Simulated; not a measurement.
## How far each method lies from full CI for Be2, quintet

Geometry: that of the Be2⁻, quartet, kept fixed. The triplet lies 2.9 eV lower here.

```yaml
atoms:
  - { symbol: Be, position_ang: [0.0000, 0.0000, 0.0000] }
  - { symbol: Be, position_ang: [0.0000, 0.0000, 2.0244] }
```

Basis aug-cc-pVDZ. Correlated methods freeze the noble-gas cores, which leaves 4 electrons in 44 orbitals. Prefix R: restricted or restricted open-shell reference; prefix U: unrestricted. Active spaces: valence = (4e, 8o) chosen from the atoms' valence shells.

Full CI is exact within this basis and frozen core; it isn't the basis-set limit. The frozen core follows each run's orbitals, which can shift R against U totals by a few meV.

HF rows: RHF is the lowest solution found, UHF is the lowest solution found. Coupled cluster chose its determinant by a search with trial CCSD, here up to 0.45 eV above the lowest Hartree–Fock solution of its kind, and MP2 stands on that determinant too.

The UHF ⟨S²⟩ is 6.000 and the ⟨S²⟩ of the determinant under UCCSD is 6.000. The T1 diagnostic (RCCSD) is 0.0171, the largest doubles amplitude (RCCSD) is 0.101 and the T1 diagnostic (UCCSD) is 0.0171.

| level | E − E(full CI) (mEh) | share of correlation (%) | wall time |
| --- | --- | --- | --- |
| RHF† | 23.47 | – | – |
| UHF† | 23.45 | – | 2.9 s |
| RMP2 | 14.93 | 62.73 | – |
| UMP2 | 14.92 | 62.73 | – |
| RCCSD | 2.39 | 94.03 | – |
| UCCSD | 2.39 | 94.04 | – |
| RCCSD(T) | 0.87 | 97.84 | 15 s |
| UCCSD(T) | 0.86 | 97.84 | 11 s |
| BCCD(T) | 0.94 | 97.66 | 16 s |
| RCCSDT | 0.06 | 99.86 | – |
| UCCSDT | 0.06 | 99.86 | – |
| RCCSDT(Q) | 0.02 | 99.95 | 33 s |
| UCCSDT(Q) | 0.02 | 99.96 | 26 s |
| CASSCF (valence space)† | 18.05 | – | – |
| NEVPT2 (valence space)† | 9.17 | – | 8.1 s |
| NEVPT4(SD) (valence space)† | 5.21 | – | 13 s |
| MRCISD (valence space)† | 4.49 | – | – |
| MRCISD+Q (valence space)† | 4.25 | – | 12 s |

A dagger marks rows that describe another state than the reference (another or a broken symmetry, a higher spin or other natural occupations), so the difference holds a gap between states beside the method's error.

The correlation energy at full CI, counted from the determinant under the R cluster runs, is -1.090 eV. That run took 33 s on 1 thread of Intel Xeon, shared host over 16,920 determinants.

Run but not shown, since their state, orbitals or frozen core can't be matched to the reference's or they repeat it: CISD.

Times hold each run's SCF and search for its determinant on a shared host, so for small cases they say little of a method's own cost; they ran on 1 thread of Intel Xeon.

The full-CI state has the irrep Au of D2h, in the program's axes (one component, if the state is degenerate).

Natural occupations of full CI about the gap: 0.990 0.953 0.953 0.945 0.048 0.040 0.040 0.005 0.005 0.005; effectively unpaired electrons, Σ n²(2−n)², 4.01.
